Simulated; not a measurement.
Reactions of `CSC1C=N1`.

Computed with an electronic-structure code on PBE0-D4/def2-TZVP structures; ΔE is electronic, products minus reactants. CCSD(T)/CBS adds triple-zeta CCSD(T) − MP2 to the extrapolated MP2 energy (def2 sets, frozen cores). This one scheme is used for every species, atoms too. For atomizations the MP2-based limit and the directly extrapolated one differ by several kJ/mol either way, and by 10 to 25 for some Ge, Se and Sn compounds, so smaller differences from it don't rank the levels. No spin–orbit coupling; open shells (•) take unrestricted orbitals. Spin–orbit coupling would lower the free atoms: a little for C, S. Each species was taken in one conformer, which may not be the lowest.

**Question.** Order these by ΔE at CCSD(T)/CBS, lowest first. (Best estimate.)
A. `CSC1C=N1` → `[CH2]` (triplet) + `SC1C=N1`
B. `CSC1C=N1` → `C1=NCCS1`
C. `CSC1C=N1` → `C#CSCN`
D. `CSC1C=N1` + H–F → `FC1C=N1` + CH₃SH
E. `CSC1C=N1` → `CC(=N)C=S`
F. `CSC1C=N1` → 3 C• + 5 H• + N• + S•
G. `CSC1C=N1` + CH₃NH₂ → `CNC1C=N1` + CH₃SH
H. `CSC1C=N1` → `C=C/N=C/S`

**Answer.** B (-1.90 eV), E (-1.26 eV), H (-1.03 eV), C (-0.28 eV), G (+0.05 eV), D (+0.35 eV), A (+4.51 eV), F (+39.90 eV).

Largest T1 diagnostic: 0.014, for `CC(=N)C=S`.

Wall times of runs on species here (2 to 11 atoms): PBE0-D4/def2-TZVP relaxation (12 runs), 0.76 to 44 s each; PBE0-D4/def2-TZVP vibrational analysis (10 runs), 1.2 s to 2.4 min each. They ran on 2 to 4 threads of various AMD EPYC, Arm Neoverse and Intel Xeon processors (where recorded). Some hosts were shared, and the program was a development build.
